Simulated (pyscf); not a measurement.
**Concerted two-bond exchange: O=CH–OH + SiH₄ → O=CH–O–SiH₃ + H₂**

Gas phase, singlet surface, charge 0. Bonds broken: O1–H4, Si6–H7. Bonds formed: O3–Si6, H4–H7. PySCF, gas phase, ωB97X-D3(BJ)/def2-SVP geometries.

Transition state (Å):

```xyz
10

O     -1.2651    -0.7549     1.5037
C     -1.0463    -1.4346     0.4746
O     -0.6580    -0.9493    -0.6292
H     -1.2352     0.3808     1.0153
H     -1.2061    -2.5305     0.5139
Si    -0.2312     0.8848    -0.9652
H     -1.2686     1.1398     0.3864
H      0.0354     0.3976    -2.3576
H     -0.7595     2.2616    -1.2742
H      1.0360     1.0020    -0.1958
```

One imaginary mode, 1243i cm⁻¹; descent along it reached the two sides named.

```tsv
bond	change	reactant side (Å)	saddle	product side
O1–H4	breaks	0.974	1.237	4.7
Si6–H7	breaks	1.498	1.723	3.2
O3–Si6	forms	3.1	1.913	1.724
H4–H7	forms	1.951	0.986	0.760
```

Electronic energies relative to the separated reactants (eV):

```json
[
 {"level": "ωB97X-D3(BJ)/def2-TZVP", "barrier": "1.28", "reaction energy": "-0.62", "reverse barrier": "1.90"},
 {"level": "PBE/def2-TZVP", "barrier": "1.09", "reaction energy": "-0.47", "reverse barrier": "1.56"},
 {"level": "r²SCAN/def2-TZVP", "barrier": "1.09", "reaction energy": "-0.60", "reverse barrier": "1.70"},
 {"level": "B3LYP-D3(BJ)/def2-TZVP", "barrier": "1.26", "reaction energy": "-0.60", "reverse barrier": "1.85"},
 {"level": "PBE0-D3(BJ)/def2-TZVP", "barrier": "1.16", "reaction energy": "-0.51", "reverse barrier": "1.67"},
 {"level": "M06-2X/def2-TZVP", "barrier": "1.28", "reaction energy": "-0.72", "reverse barrier": "2.00"},
 {"level": "ωB97M-D3(BJ)/def2-TZVP", "barrier": "1.31", "reaction energy": "-0.57", "reverse barrier": "1.87"},
 {"level": "HF/def2-TZVP", "barrier": "2.09", "reaction energy": "-0.50", "reverse barrier": "2.58"}
]
```

With ωB97M-D3(BJ)/def2-TZVP energies and thermal terms (ideal gas, 1 atm, RRHO with modes under 100 cm⁻¹ raised to 100, one conformer, R ln 2 for chiral ones without a mode under 150 cm⁻¹), in eV:

| T (K) | ΔH‡ | ΔG‡ | ΔH | ΔG |
|---|---|---|---|---|
| 298 | 1.24 | 1.67 | -0.69 | -0.62 |
| 600 | 1.24 | 2.12 | -0.63 | -0.57 |
| 900 | 1.27 | 2.55 | -0.59 | -0.55 |
| 1200 | 1.31 | 2.97 | -0.56 | -0.54 |

A search for the variant in which the hydroxyl oxygen O1 itself bonds to silicon gave a higher saddle. The saddle shown still need not be the lowest between these sides.
